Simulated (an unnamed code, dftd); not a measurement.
Reaction: CH5Si (SMILES C[SiH2], doublet) → CH5Si- (SMILES C[SiH2-]) (an electron is taken up)
Each species at its own B3LYP-D3(BJ)/def2-TZVP minimum (unnamed code).

Wanted: adiabatic electron affinity (0 K, harmonic B3LYP-D3(BJ) zero-point energies), positive where energy is released, in eV. Radicals and triplets start from unrestricted determinants; spin-orbit coupling is neglected. Correlated methods leave the cores frozen. Rows without X2C or -DK are non-relativistic. CBS(X,Y): correlation extrapolated as X^-3, Hartree-Fock from the larger set. A bracket is a step between two methods taken in the basis named. The functionals are non-relativistic, so their misses hold any scalar relativity. Double hybrids freeze cores in their MP2 part. '+ core + X2C': CCSD(T) terms for core correlation (cc-pwCVTZ, 1s frozen past Ne) and scalar relativity (cc-pVTZ-DK). def2-TZVPD holds few diffuse functions, which lowers the functionals' binding of the extra electron.

| level | program | adiabatic electron affinity (eV) | difference against the last row |
|---|---|---|---|
| HF/aug-cc-pV(Q+d)Z | unnamed code | -0.09 | -1.24 |
| PBE-D4/def2-TZVPD | unnamed code + dftd4 | 1.10 | -0.05 |
| r2SCANh/def2-TZVPD | unnamed code | 0.89 | -0.26 |
| CAM-B3LYP-D3(BJ)/def2-TZVPD | unnamed code + dftd3 | 1.04 | -0.11 |
| B2GP-PLYP-D4/def2-TZVPD | unnamed code + dftd4 | 0.97 | -0.18 |
| B2GP-PLYP/def2-TZVPD | unnamed code | 0.95 | -0.20 |
| MP2/aug-cc-pV(D+d)Z | unnamed code | 0.91 | -0.24 |
| MP2/aug-cc-pV(Q+d)Z | unnamed code | 1.02 | -0.13 |
| CCSD/aug-cc-pV(Q+d)Z | unnamed code | 1.03 | -0.12 |
| CCSD(T)/aug-cc-pV(Q+d)Z | unnamed code | 1.12 | -0.03 |
| CCSD(T)/CBS(aug-cc-pV(T+d)Z,aug-cc-pV(Q+d)Z) | unnamed code | 1.13 | -0.02 |
| CCSDT(Q)/aug-cc-pV(D+d)Z | unnamed code | 1.06 | -0.09 |
| CCSD(T)/CBS(aug-cc-pV(T+d)Z,aug-cc-pV(Q+d)Z) + [CCSDT(Q) - CCSD(T)]/aug-cc-pV(D+d)Z + core + X2C | unnamed code | 1.15 | 0.00 |
